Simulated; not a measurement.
Species: gallium atom, Ga, charge 0, multiplicity 2.

Quantity: electron affinity (to the triplet state of charge -1; a negative value means that the extra electron is unbound and the number depends on the basis; each state is the SCF solution reached for its spin), in eV. Valence correlation only, unless marked. Open shells are spin-unrestricted. No spin-orbit coupling. Frozen are the shells of the preceding noble gas and the d and f shells that filled before the atom's block. No relativistic terms. Anions need diffuse functions: aug- sets have them; def2-D sets add few. CBS(X,Y): correlation extrapolated as X^-3; Hartree-Fock from the larger set.

```json
[
 {"level": "HF/def2-TZVPPD", "program": "unnamed code", "electron affinity (eV)": "-0.42"}
]
```

Task: What does CCSD(T)/CBS(aug-cc-pVTZ,aug-cc-pVQZ) give?

Result: 0.37 eV
